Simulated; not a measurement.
# C2H3NS: rigid scan of one bond length

How does the energy of C2H3NS change as one bond is stretched? Wanted for C2H3NS: a rigid scan of one bond length.

All numbers are computed with an electronic-structure code, driven from Python. Level of theory: r2SCAN0/cc-pVDZ.

### Step 1. The system

Bond lengths: N1–C2 1.314 Å, C2–C3 1.306 Å, C3–S4 1.772 Å, N1–H5 1.071 Å, N1–H6 1.064 Å, C2–H7 1.106 Å. Angles: N1–C2–C3 121.5°, N1–C2–H7 115.3°, C3–C2–H7 122.8°, C2–N1–H5 115.7°, C2–N1–H6 116.9°, H5–N1–H6 107.4°, C2–C3–S4 176.0°.

The script holds or builds the structure itself.

### Step 2. The script

scan.py

```python
"""Potential curve of C2H3NS along one bond."""

import logging
import sys

import dft as az
from ase import Atoms
import numpy as np

logging.basicConfig(stream=sys.stdout, format="[%(levelname)s] %(message)s")
log = logging.getLogger("c2h3ns")
log.setLevel(logging.INFO)

BASIS_SET = "cc-pVDZ"
FUNCTIONAL = "r2scan0"

atoms = Atoms(["N", "C", "C", "S", "H", "H", "H"], positions=[
    (-0.0347, 1.0725, -0.166),
    (0.3026, -0.0682, 0.392),
    (0.0798, -1.2098, -0.2015),
    (-0.102, -2.7833, -0.9948),
    (-0.8255, 1.0211, -0.8864),
    (-0.2527, 1.883, 0.488),
    (0.8938, 0.0169, 1.3229),
])
c2h3ns = az.Crystal.molecule_from_ase(atoms)

symbols = [site.symbol for site in c2h3ns.cartesian_sites]
start = np.array([site.position_ang for site in c2h3ns.cartesian_sites])
axis = (start[4] - start[0]) / np.linalg.norm(start[4] - start[0])
moving = [4]
lengths, energies = [0.942, 0.985, 1.028, 1.071, 1.114, 1.157, 1.199, 1.264], []
for length in lengths:
    xyz = start.copy()
    xyz[moving] += (length - np.linalg.norm(start[4] - start[0])) * axis
    point = az.Crystal.molecule()
    for symbol, place in zip(symbols, xyz):
        point = point.atom(symbol, place.tolist())
    calc = point.calculation().basis(gaussian=BASIS_SET).functional(FUNCTIONAL)
    r = calc.run(threads=1, pin="off").report
    energies.append(r["free_energy_ev"])
    log.info(f"r = {length:6.3f} A  E = {energies[-1]:.5f} eV  <S^2> = {abs(r['mean_field']['state']['spin_squared']):.3f}")

# quartic fit about the minimum
fit = np.polynomial.Polynomial.fit(lengths, np.array(energies) - min(energies), 4).convert()
roots = [r.real for r in fit.deriv().roots() if abs(r.imag) < 1e-9 and fit.deriv(2)(r.real) > 0]
r_e = min(roots, key=lambda r: abs(r - lengths[int(np.argmin(energies))]))
log.info(f"minimum of the fit at {r_e:.4f} A, force constant {fit.deriv(2)(r_e):.2f} eV/A^2")
```

### Step 3. What the engine is handed

The engine receives this input (first run):

```yaml
crystal:
  periodic: [false, false, false]
  atoms:
    - { symbol: "N", position_ang: [-0.0347, 1.0725, -0.166] }
    - { symbol: C, position_ang: [0.3026, -0.0682, 0.392] }
    - { symbol: C, position_ang: [0.0798, -1.2098, -0.2015] }
    - { symbol: S, position_ang: [-0.102, -2.7833, -0.9948] }
    - { symbol: H, position_ang: [-0.7302672384640976, 1.0272898886481352, -0.7996452182467576] }
    - { symbol: H, position_ang: [-0.2527, 1.883, 0.488] }
    - { symbol: H, position_ang: [0.8938, 0.0169, 1.3229] }
basis:
  gaussian:
    orbitals: cc-pVDZ
hamiltonian:
  xc: r2scan0
```

### Step 4. Launch

The run is started by

```bash
$ python scan.py
```

The log of the run:

```text
[INFO] r =  0.942 A  E = -14442.10096 eV  <S^2> = 0.000
[INFO] r =  0.985 A  E = -14442.21360 eV  <S^2> = 0.000
[INFO] r =  1.028 A  E = -14442.22429 eV  <S^2> = 0.000
[INFO] r =  1.071 A  E = -14442.15757 eV  <S^2> = 0.000
[INFO] r =  1.114 A  E = -14442.03262 eV  <S^2> = 0.000
[INFO] r =  1.157 A  E = -14441.86450 eV  <S^2> = 0.000
[INFO] r =  1.199 A  E = -14441.66992 eV  <S^2> = 0.000
[INFO] r =  1.264 A  E = -14441.32934 eV  <S^2> = 0.000
[INFO] minimum of the fit at 1.0116 A, force constant 46.53 eV/A^2
```

It took 35 s on 1 thread of Arm Neoverse V2, shared host; peak memory 0.22 GiB.

### Step 5. What changed from run to run

The engine's inputs for some of the other runs:

Run 2, against run 1:

```diff
@@ -8 +8 @@
-    - { symbol: H, position_ang: [-0.7302672384640976, 1.0272898886481352, -0.7996452182467576] }
+    - { symbol: H, position_ang: [-0.7620181845935627, 1.0252261574505448, -0.8285695753429472] }
```

Run 4, against run 1:

```diff
@@ -8 +8 @@
-    - { symbol: H, position_ang: [-0.7302672384640976, 1.0272898886481352, -0.7996452182467576] }
+    - { symbol: H, position_ang: [-0.8255200768524932, 1.021098695055364, -0.8864182895353263] }
```

Run 8, against run 1:

```diff
@@ -8 +8 @@
-    - { symbol: H, position_ang: [-0.7302672384640976, 1.0272898886481352, -0.7996452182467576] }
+    - { symbol: H, position_ang: [-0.9680301373870694, 1.0118359015405975, -1.0162415667345028] }
```

Lines on the test bed's own set-up are left out of the output.

### Step 6. The engine's runs

The 8 runs, in the order started:

```tsv
run	distance (Å)	energy from run 3 (eV)	SCF cycles	CPU time (s)
1	0.94	0.1233	22	4.3
2	0.98	0.0107	22	4.3
3	1.03	0.0000	22	4.3
4	1.07	0.0667	22	4.3
5	1.11	0.1917	22	4.3
6	1.16	0.3598	22	4.3
7	1.20	0.5544	22	4.3
8	1.26	0.8949	22	4.4
```

### Step 7. Summary of results

```
                        quantity     value
bond length at the fit's minimum  1.0116 Å
                   runs compared         8
                 range of energy  0.895 eV
      lowest point, distance (Å)      1.03
```

What this shows: The curve has its lowest point inside the range, at 1.03. The ends stand 0.123 and 0.895 eV above it. The distance scanned is the script's pair 0, 4. Notes:
- The rest of the molecule is held rigid at a force-field or estimated start geometry, and the basis set is modest; single-reference methods fail as a bond breaks.
- The orbitals are restricted, so S² is zero by construction.
